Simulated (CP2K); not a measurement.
**BH5O (B(H2O)H3) at PZ81/pcseg-0 (ngrids 4)**

Aim: the energy difference between two shapes of BH5O (B(H2O)H3) at PZ81/pcseg-0 (ngrids 4), from 2 runs. 

The calculation is run with CP2K 2026.2.

2 further runs of the same task are left out: 2 set aside as unsound or not needed.

## (1) The structure to begin with

The species is BH5O (7 atoms), meant as a singlet with charge 0. As SMILES, `[H]B([H])([H])<-O`. Geometry: relaxed at GFN2-xTB.

Bond lengths: B1–O2 1.700 Å, O2–H3 0.963 Å, O2–H4 0.962 Å, B1–H5 1.182 Å, B1–H6 1.191 Å, B1–H7 1.182 Å. Angles: B1–O2–H3 102.2°, B1–O2–H4 102.2°, O2–B1–H5 103.7°, O2–B1–H6 104.3°, O2–B1–H7 103.7°, H3–O2–H4 109.6°, H5–B1–H6 114.2°, H5–B1–H7 114.8°, H6–B1–H7 114.2°.

## (2) The energy at PZ81/pcseg-0 (ngrids 4)

molecule.xyz

```xyz
7

B      0.067800    -0.111690    -0.668890
O      0.100820    -0.146640     1.030730
H     -0.836060    -0.142600     1.252490
H      0.486320     0.708910     1.244780
H      1.210120    -0.068530    -0.970290
H     -0.544260     0.876330    -0.930190
H     -0.484730    -1.115770    -0.958620
```

run.inp

```
&GLOBAL
 PROJECT run
 RUN_TYPE ENERGY
 PRINT_LEVEL MEDIUM
&END

&FORCE_EVAL
 METHOD QS
 &DFT
  BASIS_SET_FILE_NAME ./pcseg_0.basis
  POTENTIAL_FILE_NAME POTENTIAL
  &QS
   METHOD GAPW
   EPS_DEFAULT 1.0E-10
  &END
  &MGRID
   CUTOFF 250
   REL_CUTOFF 40
   NGRIDS 4
  &END
  &POISSON
   PERIODIC XYZ
   POISSON_SOLVER PERIODIC
  &END
  &SCF
   SCF_GUESS ATOMIC
   EPS_SCF 5.0E-07
   MAX_SCF 50
   &OT
    MINIMIZER DIIS
    PRECONDITIONER FULL_ALL
   &END
   &OUTER_SCF
    EPS_SCF 5.0E-07
    MAX_SCF 10
   &END
  &END
  &XC
   &XC_FUNCTIONAL
    &LDA_X
    &END
    &LDA_C_PZ
    &END
   &END
  &END
  &PRINT
   &MOMENTS
    PERIODIC F
    REFERENCE COM
    MAX_MOMENT 1
   &END
   &MO_CUBES
    NLUMO 3
    NHOMO -1
    WRITE_CUBE F
   &END
   &HIRSHFELD OFF
   &END
  &END
 &END
 &SUBSYS
  &CELL
   ABC 11 11 11.2
   PERIODIC XYZ
  &END
  &TOPOLOGY
   COORD_FILE_NAME molecule.xyz
   COORD_FILE_FORMAT XYZ
   &CENTER_COORDINATES
   &END
  &END
  &KIND B
   BASIS_SET pcseg-0
   POTENTIAL ALL
  &END
  &KIND O
   BASIS_SET pcseg-0
   POTENTIAL ALL
  &END
  &KIND H
   BASIS_SET pcseg-0
   POTENTIAL ALL
  &END
 &END
&END
```

Launch:

```
OMP_NUM_THREADS=1 cp2k.psmp -i run.inp > run.out 2>&1
```

The log of the run:

```text
CP2K| version string:                                       CP2K version 2026.2
 CP2K| Input file name                                                   run.inp

 GLOBAL| Basis set file name                                     ./pcseg_0.basis
 GLOBAL| Potential file name                                           POTENTIAL
 GLOBAL| Coordinate file name                                       molecule.xyz
 GLOBAL| Method name                                                        CP2K
 GLOBAL| Project name                                                        run
 GLOBAL| Run type                                                         ENERGY
 GLOBAL| FFT library                                                       FFTW3
 GLOBAL| Diagonalization library                                       ScaLAPACK
 GLOBAL| Global print level                                               MEDIUM
 GLOBAL| Total number of message passing processes                             1
 GLOBAL| Number of threads for this process                                    1
 GLOBAL| CPU model name                                 Intel(R) Xeon(R) 6975P-C

 CELL| Volume [angstrom^3]:                                          1355.200000
 CELL| Vector a [angstrom]:      11.000     0.000     0.000   |a| =    11.000000
 CELL| Vector b [angstrom]:       0.000    11.000     0.000   |b| =    11.000000
 CELL| Vector c [angstrom]:       0.000     0.000    11.200   |c| =    11.200000
 CELL| Angle (b,c), alpha [degree]:                                    90.000000
 CELL| Angle (a,c), beta  [degree]:                                    90.000000
 CELL| Angle (a,b), gamma [degree]:                                    90.000000
 CELL| Numerically orthorhombic:                                             YES
 CELL| Periodicity                                                           XYZ

 GENERATE|  Preliminary Number of Bonds generated:                             0
 GENERATE|  Achieved consistency in connectivity generation.

 DFT| Spin restricted Kohn-Sham (RKS) calculation                            RKS
 DFT| Multiplicity                                                             1
 DFT| Number of spin states                                                    1
 DFT| Charge                                                                   0
 DFT| Self-interaction correction (SIC)                                       NO
 DFT| Cutoffs: density                                              1.000000E-10
 DFT|          gradient                                             1.000000E-10
 DFT|          tau                                                  1.000000E-10
 DFT|          cutoff_smoothing_range                               0.000000E+00
 DFT| XC density smoothing                                                  NONE
 DFT| XC derivatives                                                          PW

 FUNCTIONAL| LDA_X:
 FUNCTIONAL| {scale=1.000, spin-unpolarized}
 FUNCTIONAL| LDA_C_PZ:
 FUNCTIONAL| {scale=1.000, spin-unpolarized}

 QS| Method:                                                                GAPW
 QS| Density plane wave grid type                        NON-SPHERICAL FULLSPACE
 QS| Number of grid levels:                                                    4
 QS| Density cutoff [a.u.]:                                                125.0
 QS| Multi grid cutoff [a.u.]: 1) grid level                               125.0
 QS|                           2) grid level                                41.7
 QS|                           3) grid level                                13.9
 QS|                           4) grid level                                 4.6
 QS| Grid level progression factor:                                          3.0
 QS| Relative density cutoff [a.u.]:                                        20.0
 QS| Interaction thresholds: eps_pgf_orb:                                1.0E-05
 QS|                         eps_filter_matrix:                          0.0E+00
 QS|                         eps_core_charge:                            1.0E-12
 QS|                         eps_rho_gspace:                             1.0E-10
 QS|                         eps_rho_rspace:                             1.0E-10
 QS|                         eps_gvg_rspace:                             1.0E-05
 QS|                         eps_ppl:                                    1.0E-02
 QS|                         eps_ppnl:                                   1.0E-07
 QS| GAPW|      One center basis from orbital basis primitives
 QS| GAPW|                   eps_fit:                                    1.0E-04
 QS| GAPW|                   eps_iso:                                    1.0E-12
 QS| GAPW|                   eps_svd:                                    1.0E-08
 QS| GAPW|                   eps_cpc:                                    1.0E-10
 QS| GAPW|   atom-r-grid: quadrature:                                     GC_LOG
 QS| GAPW|      atom-s-grid:  max l :                                          2
 QS| GAPW|      max_l_rho0 :                                                   2
 QS| GAPW|      At least one kind is NOT PAW, i.e. it has only soft AO
 QS| GAPW|      The NOT PAW atoms are treated fully GPW

 ATOMIC KIND INFORMATION

  1. Atomic kind: B                                     Number of atoms:       1

     Orbital Basis Set                                                   pcseg-0

[... 152 lines left out ...]
 Number of electrons:                                                         18
 Number of occupied orbitals:                                                  9
 Number of molecular orbitals:                                                 9

 Number of orbital functions:                                                 28
 Number of independent orbital functions:                                     28

 SCF WAVEFUNCTION OPTIMIZATION

  ----------------------------------- OT ---------------------------------------
  Minimizer      : DIIS                : direct inversion
                                         in the iterative subspace
                                         using   7 DIIS vectors
                                         safer DIIS on
  Preconditioner : FULL_ALL            : diagonalization, state selective
  Precond_solver : DEFAULT
  stepsize       :    0.15000000                  energy_gap     :    0.08000000
  eps_taylor     :   0.10000E-15                  max_taylor     :             4
  ----------------------------------- OT ---------------------------------------

  Step     Update method      Time    Convergence         Total energy    Change
  ------------------------------------------------------------------------------
     1 OT DIIS     0.15E+00    0.3     0.39446010       -96.5917409007 -9.66E+01
     2 OT DIIS     0.15E+00    0.3     0.14562371      -100.4720101013 -3.88E+00
     3 OT DIIS     0.15E+00    0.3     0.06858816      -101.1227024656 -6.51E-01
[... 39 lines of this table left out ...]
    43 OT DIIS     0.15E+00    0.3     0.00000045      -101.8838194845 -2.37E-11

  *** SCF run converged in    43 steps ***

  Electronic density on regular grids:        -14.3674680948        3.6325319052
  Core density on regular grids:                4.9999999971      -13.0000000029
  Hard and soft densities (Lebedev):          -19.0186594529      -15.3861287582
  Total Rho_soft + Rho1_hard - Rho1_soft      -17.9999987894
  Total charge density (r-space):             -12.9999987923
  Total Rho_soft + Rho0_soft (g-space):         0.0000012391

  Overlap energy of the core charge distribution:               0.00001868804357
  Self energy of the core charge distribution:                -96.21482783102242
  Core Hamiltonian energy:                                    -10.18055590520543
  Hartree energy:                                              31.40063946939317
  Exchange-correlation energy:                                 -6.35675515181855

  GAPW| Exc from hard and soft atomic rho1:                    -7.17000854130012
  GAPW| local Eh = 1 center integrals:                        -13.36233021260205

  Total energy:                                              -101.88381948451185

  outer SCF iter =    1 RMS gradient =   0.45E-06 energy =       -101.8838194845
  outer SCF loop converged in   1 iterations or   43 steps

 !-----------------------------------------------------------------------------!
                     Mulliken Population Analysis

 #  Atom  Element  Kind  Atomic population                           Net charge
       1     B        1          5.374576                             -0.374576
       2     O        2          8.566132                             -0.566132
       3     H        3          0.565107                              0.434893
       4     H        3          0.565227                              0.434773
       5     H        3          0.971748                              0.028252
       6     H        3          0.984893                              0.015107
       7     H        3          0.972317                              0.027683
 # Total charge                             18.000000                  0.000000

 !-----------------------------------------------------------------------------!

 ELECTRIC/MAGNETIC MOMENTS
  Reference Point [Bohr]              8.85350481      1.39503373     -1.12787735
  Charges
    Electronic=    -18.00000000    Core=    18.00000000    Total=     0.00000000
  Dipoles are based on the traditional operator.
  Dipole moment [Debye]
    X=  0.2186909E+01 Y= -0.1670032E+02 Z= -0.4026858E+01  Total=     17.3175856

  Eigenvalues of the occupied subspace spin            1
 ---------------------------------------------
     -18.70728402     -6.36518931     -1.03158399     -0.58719201
      -0.49057486     -0.38824458     -0.34035657     -0.25064121
      -0.24314259
 Fermi Energy [eV] :   -6.616246

  Using OT eigensolver for additional unoccupied orbitals spin            1
  Lowest Eigenvalues of the unoccupied subspace spin            1
 -----------------------------------------------------
 OT| Eigensolver reached convergence in 119 iterations
      -0.03040308      0.06213630      0.09108421

 HOMO - LUMO gap [eV] :    5.788936

 ENERGY| Total FORCE_EVAL ( QS ) energy [hartree]           -101.883819484511847

 MEMORY| Estimated peak process memory [MiB]                                 603

 -------------------------------------------------------------------------------
 ----                             MULTIGRID INFO                            ----
 -------------------------------------------------------------------------------
 count for grid        1:           1601          cutoff [a.u.]          125.00
 count for grid        2:            328          cutoff [a.u.]           41.67
 count for grid        3:            240          cutoff [a.u.]           13.89
 count for grid        4:             27          cutoff [a.u.]            4.63
 total gridlevel count  :           2196

 -------------------------------------------------------------------------------
 -                                                                             -
 -                                T I M I N G                                  -
 -                                                                             -
 -------------------------------------------------------------------------------
 SUBROUTINE                       CALLS  ASD         SELF TIME        TOTAL TIME
                                MAXIMUM       AVERAGE  MAXIMUM  AVERAGE  MAXIMUM
 CP2K                                 1  1.0    0.015    0.015   15.159   15.159
 qs_energies                          1  2.0    0.000    0.000   14.944   14.944
 scf_env_do_scf                       1  3.0    0.000    0.000   14.452   14.452
 scf_env_do_scf_inner_loop           43  4.0    0.003    0.003   14.171   14.171
 qs_ks_update_qs_env                 44  5.0    0.000    0.000   10.690   10.690
 rebuild_ks_matrix                   43  6.0    0.000    0.000   10.688   10.688
 qs_ks_build_kohn_sham_matrix        43  7.0    0.009    0.009   10.688   10.688
 fft_wrap_pw1pw2                    479  9.3    0.004    0.004    7.328    7.328
 fft_wrap_pw1pw2_130                218 10.0    0.297    0.297    6.898    6.898
 qs_rho_update_rho_low               44  5.0    0.001    0.001    3.626    3.626
 calculate_rho_elec                  44  6.0    0.119    0.119    3.619    3.619
 density_rs2pw                       44  7.0    0.002    0.002    3.209    3.209
 fft3d_s                            480 11.2    3.017    3.017    3.031    3.031
 qs_vxc_create                       43  8.0    0.002    0.002    2.855    2.855
 xc_vxc_pw_create                    43  9.0    0.119    0.119    2.853    2.853
 -------------------------------------------------------------------------------

 -------------------------------------------------------------------------------
```

It took 16 s on 1 thread of Intel Xeon 6975P-C (Granite Rapids), shared host; peak memory 0.58 GiB.

[end of part 1 of 2]
